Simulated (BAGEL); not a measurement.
# HF/6-31G(d) (density fitting with qzvpp-jkfit, spherical functions) run of CHF3O (SMILES OC(F)(F)F)

Aim: the vertical electron affinity of CHF3O at HF/6-31G* (density fitting with qzvpp-jkfit, spherical functions), from 2 runs. 

Program for the calculation: BAGEL 1.2.2.

2 further runs of the same task are left out: 2 set aside as unsound or not needed.

## Step 1: The system as given

CHF3O has 6 atoms, charge 0, and is taken as a singlet. As SMILES, `OC(F)(F)F`. The shape is that of a PBE0-D4/def2-TZVP optimisation.

Bond lengths: O1–C2 1.341 Å, C2–F3 1.340 Å, C2–F4 1.319 Å, C2–F5 1.340 Å, O1–H6 0.964 Å. Angles: O1–C2–F3 112.3°, O1–C2–F4 108.5°, O1–C2–F5 112.3°, F3–C2–F4 108.6°, F3–C2–F5 106.5°, F4–C2–F5 108.6°, C2–O1–H6 109.1°.

## Step 2: A single-point energy at HF/6-31G(d) (density fitting with qzvpp-jkfit, spherical functions)

Input file input.json:

```json
{ "bagel" : [

{
  "title" : "molecule",
  "basis" : "6-31gs.json",
  "df_basis" : "qzvpp-jkfit",
  "angstrom" : true,
  "geometry" : [
    { "atom" : "O", "xyz" : [   -0.272600,    0.227700,    1.031400 ] },
    { "atom" : "C", "xyz" : [    0.125200,   -0.213300,   -0.170600 ] },
    { "atom" : "F", "xyz" : [   -0.888500,   -0.292300,   -1.043300 ] },
    { "atom" : "F", "xyz" : [    0.648600,   -1.415600,   -0.023800 ] },
    { "atom" : "F", "xyz" : [    1.044300,    0.587700,   -0.726600 ] },
    { "atom" : "H", "xyz" : [   -0.657000,    1.105900,    0.933000 ] }
  ]
},
{
  "title" : "hf"
},
{
  "title" : "print",
  "file" : "orbitals.molden",
  "orbitals" : true
}

]}
```

The basis set 6-31G* is read from a file made from the Basis Set Exchange's data (not shown).

On the command line:

```console
$ BAGEL_NUM_THREADS=1 BAGEL input.json > input.out
```

Standard output:

```text
* using 1 threads per process

  ===============================================================
  ===============================================================

  *** Geometry ***

  { "atom" : "O", "xyz" : [     -0.515139,      0.430291,      1.949064 ] },
  { "atom" : "C", "xyz" : [      0.236594,     -0.403079,     -0.322387 ] },
  { "atom" : "F", "xyz" : [     -1.679022,     -0.552367,     -1.971551 ] },
  { "atom" : "F", "xyz" : [      1.225676,     -2.675096,     -0.044975 ] },
  { "atom" : "F", "xyz" : [      1.973441,      1.110592,     -1.373075 ] },
  { "atom" : "H", "xyz" : [     -1.241550,      2.089848,      1.763114 ] },

  Number of auxiliary basis functions:      401

  Since a DF basis is specified, we compute 2- and 3-index integrals:
    o Being stored without compression. Storage requirement is 0.017 GB

  Number of basis functions:       72
  Number of electrons      :       42

    * METHOD: MOLECULE                             0.15

  *** RHF ***

  === Nuclear Repulsion ===
   206.3720189664

      * DIIS with orbital gradients will be used.

  === RHF iteration (6-31gs.json) ===
      0       -411.34254183          0.03039263           0.04
      1       -411.54373887          0.01909446           0.03
      2       -411.64135179          0.00132221           0.03
      3       -411.64238847          0.00035348           0.03
      4       -411.64244399          0.00009770           0.04
      5       -411.64245004          0.00003514           0.03
      6       -411.64245066          0.00001068           0.03
      7       -411.64245072          0.00000238           0.03
      8       -411.64245073          0.00000105           0.03
      9       -411.64245073          0.00000025           0.04
     10       -411.64245073          0.00000009           0.03
     11       -411.64245073          0.00000004           0.04
     12       -411.64245073          0.00000001           0.03
     13       -411.64245073          0.00000000           0.03
    * SCF iteration converged.

    * Permanent dipole moment:
           (    0.365264,    -0.734464,    -0.184882) a.u.

    * METHOD: HF                                   0.59

    * METHOD: PRINT                                0.01

  ===============================================================
```

Wall time 0.94 s (1 thread of Arm Neoverse V1, shared host).

## Step 3: The doublet anion at the same level

Input file calc.json:

```json
{ "bagel" : [

{
  "title" : "molecule",
  "basis" : "6-31gs.json",
  "df_basis" : "qzvpp-jkfit",
  "angstrom" : true,
  "geometry" : [
    { "atom" : "O", "xyz" : [      -0.272600,       0.227700,       1.031400 ] },
    { "atom" : "C", "xyz" : [       0.125200,      -0.213300,      -0.170600 ] },
    { "atom" : "F", "xyz" : [      -0.888500,      -0.292300,      -1.043300 ] },
    { "atom" : "F", "xyz" : [       0.648600,      -1.415600,      -0.023800 ] },
    { "atom" : "F", "xyz" : [       1.044300,       0.587700,      -0.726600 ] },
    { "atom" : "H", "xyz" : [      -0.657000,       1.105900,       0.933000 ] }
  ]
},

{
  "title" : "uhf",
  "charge" : -1,
  "nopen" : 1
},

{
  "title" : "print",
  "file" : "orbitals.molden",
  "orbitals" : true
}

]}
```

The basis set 6-31G* is read from a file made from the Basis Set Exchange's data (not shown).

On the command line:

```console
$ BAGEL_NUM_THREADS=1 BAGEL calc.json > calc.out
```

Standard output:

```text
* using 1 threads per process

  ===============================================================
  ===============================================================

  *** Geometry ***

  { "atom" : "O", "xyz" : [     -0.515139,      0.430291,      1.949064 ] },
  { "atom" : "C", "xyz" : [      0.236594,     -0.403079,     -0.322387 ] },
  { "atom" : "F", "xyz" : [     -1.679022,     -0.552367,     -1.971551 ] },
  { "atom" : "F", "xyz" : [      1.225676,     -2.675096,     -0.044975 ] },
  { "atom" : "F", "xyz" : [      1.973441,      1.110592,     -1.373075 ] },
  { "atom" : "H", "xyz" : [     -1.241550,      2.089848,      1.763114 ] },

  Number of auxiliary basis functions:      401

  Since a DF basis is specified, we compute 2- and 3-index integrals:
    o Being stored without compression. Storage requirement is 0.017 GB

  Number of basis functions:       72
  Number of electrons      :       42

    * METHOD: MOLECULE                             0.15

  *** Open-shell HF ***

  === Nuclear Repulsion ===
   206.3720189664

      * DIIS with orbital gradients will be used.

  === UHF iteration (6-31gs.json) ===
      0       -411.11812213          0.05939057           0.07
      1       -411.35070024          0.03820816           0.07
      2       -411.42552442          0.02280440           0.07
      3       -411.46404382          0.00105483           0.07
      4       -411.46487557          0.00038317           0.07
      5       -411.46496517          0.00013847           0.07
      6       -411.46499469          0.00004715           0.07
      7       -411.46500037          0.00001614           0.07
      8       -411.46500113          0.00000448           0.07
      9       -411.46500121          0.00000181           0.07
     10       -411.46500123          0.00000064           0.07
     11       -411.46500124          0.00000036           0.07
     12       -411.46500124          0.00000018           0.07
     13       -411.46500124          0.00000007           0.07
     14       -411.46500124          0.00000004           0.07
     15       -411.46500124          0.00000001           0.07
     16       -411.46500124          0.00000001           0.07
    * SCF iteration converged.

    * S^2 (UHF) is 0.7516

    * Permanent dipole moment:
           (   -1.017998,     1.675755,     1.551431) a.u.

    * METHOD: UHF                                  1.34

    * METHOD: PRINT                                0.01

  ===============================================================
```

It took 1.7 s on 1 thread of Arm Neoverse V1, shared host.

## Step 4: Outcome

Level: HF/6-31G* (density fitting with qzvpp-jkfit, spherical functions).

| quantity | value |
| --- | --- |
| singlet CHF3O: total energy | -411.64245 Eh |
| singlet CHF3O: dipole moment | 2.14 D |
| singlet CHF3O: HOMO energy | -15.44 eV |
| singlet CHF3O: LUMO energy | 5.51 eV |
| singlet CHF3O: HOMO–LUMO gap | 20.95 eV |
| doublet anion: total energy | -411.46500 Eh |
| doublet anion: ⟨S²⟩ | 0.752 |
| vertical electron affinity (to the doublet anion) | -4.829 eV |

What this shows: The anion lies 4.83 eV (466 kJ/mol) above the neutral: the electron isn't bound at this level, and such a value depends on the basis. Without diffuse functions anions come out too high. Hartree–Fock misses the correlation that binds many anions.
